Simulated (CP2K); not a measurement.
# UBLYP-D3(BJ)/DZVP-MOLOPT-SR-GTH (core potential) run of AlNH3O (SMILES [NH2][Al][OH])

What is the energy change on altering one bond length of AlNH3O at UBLYP-D3(BJ)/DZVP-MOLOPT-SR-GTH (core potential)? 

The results are computed with CP2K 2026.2.

1 further run of the same task is left out (set aside as unsound or not needed).

## (1) Starting point

AlNH3O has 6 atoms, charge 0, and is taken as a doublet. As SMILES, `[NH2][Al][OH]`. The shape is that of a PBE0-D4/def2-TZVP optimisation. This is one conformer, not always the lowest.

Bond lengths: N1–Al2 1.769 Å, Al2–O3 1.705 Å, N1–H4 1.009 Å, N1–H5 1.006 Å, O3–H6 0.956 Å. Angles: N1–Al2–O3 116.1°, Al2–N1–H4 124.1°, Al2–N1–H5 125.0°, Al2–O3–H6 122.8°, H4–N1–H5 110.9°.

## (2) A single-point energy at UBLYP-D3(BJ)/DZVP-MOLOPT-SR-GTH (core potential)

Contents of molecule.inp:

```
&GLOBAL
 PROJECT_NAME molecule
 RUN_TYPE ENERGY
 PRINT_LEVEL MEDIUM
&END GLOBAL

&FORCE_EVAL
 METHOD QUICKSTEP
 &DFT
  BASIS_SET_FILE_NAME BASIS_MOLOPT
  POTENTIAL_FILE_NAME GTH_POTENTIALS
  CHARGE 0
  MULTIPLICITY 2
  LSD T
  &QS
   METHOD GPW
   EPS_DEFAULT 1.0E-10
  &END QS
  &MGRID
   CUTOFF 400
   REL_CUTOFF 50
   NGRIDS 4
  &END MGRID
  &POISSON
   PERIODIC NONE
   POISSON_SOLVER MULTIPOLE
  &END POISSON
  # self-consistent field
  &SCF
   SCF_GUESS ATOMIC
   EPS_SCF 1.0E-05
   MAX_SCF 40
   &OT ON
    MINIMIZER DIIS
    PRECONDITIONER FULL_ALL
   &END OT
   &OUTER_SCF
    EPS_SCF 1.0E-05
    MAX_SCF 2
   &END OUTER_SCF
  &END SCF
  # exchange and correlation
  &XC
   &XC_FUNCTIONAL BLYP
   &END XC_FUNCTIONAL
   &VDW_POTENTIAL
    POTENTIAL_TYPE PAIR_POTENTIAL
    &PAIR_POTENTIAL
     TYPE DFTD3(BJ)
     PARAMETER_FILE_NAME dftd3.dat
     REFERENCE_FUNCTIONAL BLYP
     R_CUTOFF 15
    &END PAIR_POTENTIAL
   &END VDW_POTENTIAL
  &END XC
  &PRINT
   &MOMENTS
    PERIODIC F
    REFERENCE COM
    MAX_MOMENT 1
   &END MOMENTS
   &MO_CUBES
    NLUMO 2
    NHOMO -1
    WRITE_CUBE F
   &END MO_CUBES
   &HIRSHFELD OFF
   &END HIRSHFELD
  &END PRINT
 &END DFT
 &SUBSYS
  # box in angstrom
  &CELL
   ABC [angstrom] 10.4 8.5 10
   PERIODIC NONE
  &END CELL
  &COORD
   N      3.990400     4.371200     4.139200
   Al     5.509500     4.732300     4.970700
   O      6.108400     3.512500     6.001200
   H      3.480000     3.507400     4.242800
   H      3.519600     4.992600     3.503200
   H      6.920000     3.605900     6.496800
  &END COORD
  &KIND N
   BASIS_SET DZVP-MOLOPT-SR-GTH-q5
   POTENTIAL GTH-BLYP-q5
  &END KIND
  &KIND Al
   BASIS_SET DZVP-MOLOPT-SR-GTH-q3
   POTENTIAL GTH-BLYP-q3
  &END KIND
  &KIND O
   BASIS_SET DZVP-MOLOPT-SR-GTH-q6
   POTENTIAL GTH-BLYP-q6
  &END KIND
  &KIND H
   BASIS_SET DZVP-MOLOPT-SR-GTH-q1
   POTENTIAL GTH-BLYP-q1
  &END KIND
 &END SUBSYS
&END FORCE_EVAL
```

On the command line:

```
OMP_NUM_THREADS=1 cp2k.psmp -i molecule.inp > molecule.out 2>&1
```

The program printed:

```text
CP2K| version string:                                       CP2K version 2026.2
[...]
 GLOBAL| Method name                                                        CP2K
[...]
 GLOBAL| Run type                                                         ENERGY
[...]
 DFT| Spin unrestricted (spin-polarized) Kohn-Sham calculation               UKS
 DFT| Multiplicity                                                             2
[...]
 DFT| Charge                                                                   0
[...]
 FUNCTIONAL| BECKE88:
 FUNCTIONAL| LYP:
[...]
 QS| Method:                                                                 GPW
[...]
 QS| Density cutoff [a.u.]:                                                200.0
[...]
 QS| Relative density cutoff [a.u.]:                                        25.0
[...]
                             - Atoms:                                          6
[...]
                             - Spherical basis functions:                     54
[...]
 Number of electrons:                                                          9
[...]
     1 OT DIIS     0.15E+00    1.4     0.10702587       -28.2817960701 -2.83E+01
[...]
    18 OT DIIS     0.15E+00    1.6     0.00000607       -29.8004848487 -2.41E-08
  *** SCF run converged in    18 steps ***
[...]
  Overlap energy of the core charge distribution:               0.00000024142754
  Self energy of the core charge distribution:                -76.52439039519645
  Core Hamiltonian energy:                                     22.13944852009952
  Hartree energy:                                              32.49013038411618
  Exchange-correlation energy:                                 -7.89895387619259
  Dispersion energy:                                           -0.00671972295052
  Total energy:                                               -29.80048484869631
[...]
                     Mulliken Population Analysis
 #  Atom  Element  Kind  Atomic population (alpha,beta) Net charge  Spin moment
       1     N        1         2.691760     2.672111    -0.363872     0.019649
       2     Al       2         1.707133     0.788416     0.504451     0.918717
       3     O        3         3.252560     3.190503    -0.443063     0.062057
       4     H        4         0.456503     0.446338     0.097160     0.010165
       5     H        4         0.454867     0.456970     0.088163    -0.002102
       6     H        4         0.437176     0.445662     0.117162    -0.008486
 # Total charge and spin        9.000000     8.000000     0.000000     1.000000
[...]
  Dipole moment [Debye]
    X=  0.2633526E+00 Y=  0.9072950E+00 Z= -0.2719153E+00  Total=      0.9830955
[...]
 HOMO - LUMO gap [eV] :    3.170609
 ENERGY| Total FORCE_EVAL ( QS ) energy [hartree]            -29.800484848696311
[...]
```

Wall time 32 s (1 thread of Arm Neoverse V1, shared host); peak memory 0.94 GiB.

## (3) The distorted shape, same level

Contents of qs.inp:

```
&GLOBAL
  PROJECT_NAME qs
  RUN_TYPE ENERGY
  PRINT_LEVEL MEDIUM
&END GLOBAL

&FORCE_EVAL
  METHOD Quickstep
  &DFT
    BASIS_SET_FILE_NAME BASIS_MOLOPT
    POTENTIAL_FILE_NAME GTH_POTENTIALS
    MULTIPLICITY 2
    UKS T
    &QS
      METHOD GPW
      EPS_DEFAULT 1.0E-10
    &END QS
    &MGRID
      CUTOFF 400
      REL_CUTOFF 50
      NGRIDS 4
    &END MGRID
    &POISSON
      PERIODIC NONE
      POISSON_SOLVER MULTIPOLE
    &END POISSON
    &SCF
      SCF_GUESS ATOMIC
      EPS_SCF 1.0E-05
      MAX_SCF 40
      &OT
        MINIMIZER DIIS
        PRECONDITIONER FULL_ALL
      &END OT
      &OUTER_SCF
        EPS_SCF 1.0E-05
        MAX_SCF 2
      &END OUTER_SCF
    &END SCF
    &XC
      &XC_FUNCTIONAL BLYP
      &END XC_FUNCTIONAL
      &VDW_POTENTIAL
        POTENTIAL_TYPE PAIR_POTENTIAL
        &PAIR_POTENTIAL
          TYPE DFTD3(BJ)
          PARAMETER_FILE_NAME dftd3.dat
          REFERENCE_FUNCTIONAL BLYP
          R_CUTOFF 15
        &END PAIR_POTENTIAL
      &END VDW_POTENTIAL
    &END XC
    &PRINT
      &MOMENTS
        PERIODIC F
        REFERENCE COM
        MAX_MOMENT 1
      &END MOMENTS
      &MO_CUBES
        NLUMO 2
        NHOMO -1
        WRITE_CUBE F
      &END MO_CUBES
      &HIRSHFELD OFF
      &END HIRSHFELD
    &END PRINT
  &END DFT
  &SUBSYS
    &CELL
      ABC 10.8 9 10.5
      PERIODIC NONE
    &END CELL
    &COORD
      N     -0.547271    -0.256905    -0.252015
      Al     0.971829     0.104195     0.579485
      O      1.570729    -1.115605     1.609985
      H     -1.057671    -1.120705    -0.148415
      H     -1.394700     0.861600    -1.396800
      H      2.382329    -1.022205     2.105585
    &END COORD
    &TOPOLOGY
      &CENTER_COORDINATES
      &END CENTER_COORDINATES
    &END TOPOLOGY
    &KIND N
      BASIS_SET DZVP-MOLOPT-SR-GTH-q5
      POTENTIAL GTH-BLYP-q5
    &END KIND
    &KIND Al
      BASIS_SET DZVP-MOLOPT-SR-GTH-q3
      POTENTIAL GTH-BLYP-q3
    &END KIND
    &KIND O
      BASIS_SET DZVP-MOLOPT-SR-GTH-q6
      POTENTIAL GTH-BLYP-q6
    &END KIND
    &KIND H
      BASIS_SET DZVP-MOLOPT-SR-GTH-q1
      POTENTIAL GTH-BLYP-q1
    &END KIND
  &END SUBSYS
&END FORCE_EVAL
```

On the command line:

```
OMP_NUM_THREADS=1 cp2k.psmp qs.inp > qs.out
```

The program printed:

```text
CP2K| version string:                                       CP2K version 2026.2
[...]
 GLOBAL| Method name                                                        CP2K
[...]
 GLOBAL| Run type                                                         ENERGY
[...]
 DFT| Spin unrestricted (spin-polarized) Kohn-Sham calculation               UKS
 DFT| Multiplicity                                                             2
[...]
 DFT| Charge                                                                   0
[...]
 FUNCTIONAL| BECKE88:
 FUNCTIONAL| LYP:
[...]
 QS| Method:                                                                 GPW
[...]
 QS| Density cutoff [a.u.]:                                                200.0
[...]
 QS| Relative density cutoff [a.u.]:                                        25.0
[...]
                             - Atoms:                                          6
[...]
                             - Spherical basis functions:                     54
[...]
 Number of electrons:                                                          9
[...]
     1 OT DIIS     0.15E+00    1.6     0.11652570       -28.2762375180 -2.83E+01
[...]
    29 OT DIIS     0.15E+00    1.8     0.00000855       -29.6632323081 -5.76E-08
  *** SCF run converged in    29 steps ***
[...]
  Overlap energy of the core charge distribution:               0.00000013465419
  Self energy of the core charge distribution:                -76.52439039519645
  Core Hamiltonian energy:                                     21.74864958306700
  Hartree energy:                                              32.85695260126491
  Exchange-correlation energy:                                 -7.73700777880451
  Dispersion energy:                                           -0.00743645303906
  Total energy:                                               -29.66323230805392
[...]
                     Mulliken Population Analysis
 #  Atom  Element  Kind  Atomic population (alpha,beta) Net charge  Spin moment
       1     N        1         2.763443     2.832148    -0.595591    -0.068705
       2     Al       2         1.686498     0.781608     0.531894     0.904890
       3     O        3         3.250169     3.188102    -0.438270     0.062067
       4     H        4         0.452737     0.437416     0.109847     0.015321
       5     H        4         0.409815     0.314903     0.275282     0.094912
       6     H        4         0.437338     0.445823     0.116838    -0.008485
 # Total charge and spin        9.000000     8.000000     0.000000     1.000000
[...]
  Dipole moment [Debye]
    X=  0.2066465E+00 Y=  0.1288119E+01 Z= -0.5105691E+00  Total=      1.4009405
[...]
 HOMO - LUMO gap [eV] :    2.469701
 ENERGY| Total FORCE_EVAL ( QS ) energy [hartree]            -29.663232308053924
[...]
```

Wall time 56 s (1 thread of Arm Neoverse V1, shared host); peak memory 1.1 GiB.

## (4) Results

Level: UBLYP-D3(BJ)/DZVP-MOLOPT-SR-GTH (core potential).

| quantity | value |
| --- | --- |
| first shape: total energy | -29.80048 Eh |
| first shape: dipole moment | 0.98 D |
| first shape: HOMO energy (highest over α and β) | -4.41 eV |
| first shape: LUMO energy (lowest over α and β) | -2.50 eV |
| first shape: dispersion energy | -17.64 kJ/mol |
| first shape: ⟨S²⟩ | 0.752 |
| distorted shape: total energy | -29.66323 Eh |
| distorted shape: dipole moment | 1.40 D |
| distorted shape: HOMO energy (highest over α and β) | -4.45 eV |
| distorted shape: LUMO energy (lowest over α and β) | -3.07 eV |
| distorted shape: dispersion energy | -19.52 kJ/mol |
| distorted shape: ⟨S²⟩ | 0.760 |
| energy change with the N1–H5 bond stretched from 1.006 to 1.811 Å | 3.735 eV |

In words: With the N1–H5 bond stretched from 1.006 to 1.811 Å the energy rises by 3.73 eV (360 kJ/mol). The first shape isn't relaxed at this level, so the change isn't measured from a minimum.
